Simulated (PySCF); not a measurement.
Homolysis of single bonds, series SiF3-X. All species are isolated molecules in the gas phase. One relaxed conformer stands for each flexible species; it need not be the lowest. Strings in code marks are SMILES.

Level of theory: PBE-D3(BJ)/def2-TZVP // r2SCAN-D4/def2-TZVP (PySCF). 

```
species                               dipole moment (D)
------------------------------------  -----------------
whole molecule (`C[Si](F)(F)F`)                    2.31
whole molecule (`F[Si](F)(F)F`)                    0.00
whole molecule (`F[Si](F)(F)Br`)                      ?
whole molecule (`F[Si](F)(F)N`)                       ?
whole molecule (`F[Si](F)(F)S`)                    1.51
radical fragment (`[SH]`)                          0.87
whole molecule (`[GeH3][Si](F)(F)F`)               1.86
whole molecule (`F[Si](F)(F)[AlH2]`)               2.18
```

Task: Complete the blanks.

Result: 
- whole molecule (`F[Si](F)(F)Br`), dipole moment (D): 0.76
- whole molecule (`F[Si](F)(F)N`), dipole moment (D): 2.79
